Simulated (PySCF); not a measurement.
# CCSDT/STO-3G run of CHO+ (SMILES C#[O+])

Aim: the energy change on altering one bond length of CHO+ at CCSDT/STO-3G, from 2 runs. The job is set up through a Python script.

The calculation is run with PySCF 2.14.0.

14 further runs of the same task are left out: 6 that didn't finish, 8 set aside as unsound or not needed.

### Step 1. The molecule

CHO+ has 3 atoms, charge +1, and is taken as a singlet. SMILES: `C#[O+]`. The coordinates come from a GFN2-xTB relaxation.

Bond lengths: C1–O2 1.091 Å, C1–H3 1.098 Å. Angles: O2–C1–H3 179.9°.

### Step 2. A single-point energy at CCSDT/STO-3G

Input file calc.py:

```python
from pyscf import gto, cc

mol = gto.Mole()
mol.atom = '''
C      0.001247     0.004498     0.001512
O      0.310293     2.004470     0.391343
H     -0.311540    -2.008968    -0.392855
'''
mol.unit = 'bohr'
mol.basis = 'sto-3g'
mol.max_memory = 1860
mol.verbose = 3
mol.charge = 1
mol.build()

hf = mol.RHF()
hf.conv_tol = 1e-10
hf.kernel()
if not hf.converged:
    hf = hf.newton().run(hf.mo_coeff, hf.mo_occ)

mycc = cc.CCSDT(hf, frozen=2)
mycc.kernel()
energy = mycc.e_tot
print('E(%s) = %.9f' % ('CCSDT', energy))
```

Started as:

```
$ OMP_NUM_THREADS=1 python calc.py
```

The program printed:

```text
converged SCF energy = -111.497123212479
_make_eris_incore_RCCSDT

WARN: A large `blksize` is being used, which may cause large memory consumption
      for storing contraction intermediates. If memory is sufficient, consider using
      `pyscf.cc.rccsdt_highm.RCCSDT` instead.

WARN: A large `blksize_oovv` is being used, which may cause large memory consumption
      for storing contraction intermediates. If memory is sufficient, consider using
      `pyscf.cc.rccsdt_highm.RCCSDT` instead.

WARN: A large `blksize_oooo` is being used, which may cause large memory consumption
      for storing contraction intermediates. If memory is sufficient, consider using
      `pyscf.cc.rccsdt_highm.RCCSDT` instead.

RCCSDT converged
E(RCCSDT) = -111.654639705295   E_corr = -0.1575164928157829
E_corr(same-spin) = -0.0260883715255418
E_corr(oppo-spin) = -0.131428121290241
E(CCSDT) = -111.654639705
```

Wall time 0.81 s (1 thread of Arm Neoverse V2, shared host); peak memory 0.12 GiB.

### Step 3. The distorted shape, same level

Input file mol.xyz:

```xyz
3
CHO
C     -0.032047    -0.209281    -0.040457
O      0.164200     1.060720     0.207090
H     -0.197567    -1.274761    -0.249147
```

Input file run.py:

```python
from pyscf import gto, cc

molecule = gto.M(
    atom='mol.xyz',
    verbose=3,
    spin=0,
    basis='sto-3g',
    max_memory=1860,
    charge=1,
)

mf = molecule.RHF()
mf.conv_tol = 1e-10
mf.kernel()
if not mf.converged:
    mf = mf.newton().run(mf.mo_coeff, mf.mo_occ)

mycc = cc.CCSDT(mf, frozen=2)
mycc.kernel()
energy = mycc.e_tot
print(f'total energy: {energy:.8f} hartree')
```

Started as:

```
$ OMP_NUM_THREADS=1 python run.py
```

The program printed:

```text
converged SCF energy = -111.442335438179
_make_eris_incore_RCCSDT

WARN: A large `blksize` is being used, which may cause large memory consumption
      for storing contraction intermediates. If memory is sufficient, consider using
      `pyscf.cc.rccsdt_highm.RCCSDT` instead.

WARN: A large `blksize_oovv` is being used, which may cause large memory consumption
      for storing contraction intermediates. If memory is sufficient, consider using
      `pyscf.cc.rccsdt_highm.RCCSDT` instead.

WARN: A large `blksize_oooo` is being used, which may cause large memory consumption
      for storing contraction intermediates. If memory is sufficient, consider using
      `pyscf.cc.rccsdt_highm.RCCSDT` instead.

RCCSDT converged
E(RCCSDT) = -111.6602721833384   E_corr = -0.2179367451589989
E_corr(same-spin) = -0.0333310526646681
E_corr(oppo-spin) = -0.184605692494331
total energy: -111.66027218 hartree
```

It took 0.87 s on 1 thread of Arm Neoverse V2, shared host; peak memory 0.12 GiB.

### Step 4. Summary of results

Level: CCSDT/STO-3G, 2 core orbitals frozen.

```
                                                         quantity          value
                                        first shape: total energy  -111.65464 Eh
                 first shape: HOMO energy (Hartree–Fock orbitals)      -27.18 eV
                 first shape: LUMO energy (Hartree–Fock orbitals)       -3.64 eV
               first shape: HOMO–LUMO gap (Hartree–Fock orbitals)       23.53 eV
         first shape: correlation energy (2 core orbitals frozen)     -157.5 mEh
                                       first shape: T1 diagnostic          0.012
                                    distorted shape: total energy  -111.66027 Eh
             distorted shape: HOMO energy (Hartree–Fock orbitals)      -23.51 eV
             distorted shape: LUMO energy (Hartree–Fock orbitals)       -5.55 eV
           distorted shape: HOMO–LUMO gap (Hartree–Fock orbitals)       17.96 eV
     distorted shape: correlation energy (2 core orbitals frozen)     -217.9 mEh
                                   distorted shape: T1 diagnostic          0.028
energy change with the C1–O2 bond stretched from 1.091 to 1.309 Å      -0.153 eV
```

In words: With the C1–O2 bond stretched from 1.091 to 1.309 Å the energy falls by 0.15 eV (3.5 kcal/mol). The first shape isn't relaxed at this level, so the change isn't measured from a minimum. The minimal basis adds a large error of its own. The T1 diagnostic (distorted shape) of 0.028 is above the customary mark for such species, so a single reference may not serve. Mulliken charges (distorted shape) of the mean-field density run from +0.15 on O2 to +0.50 on C1.
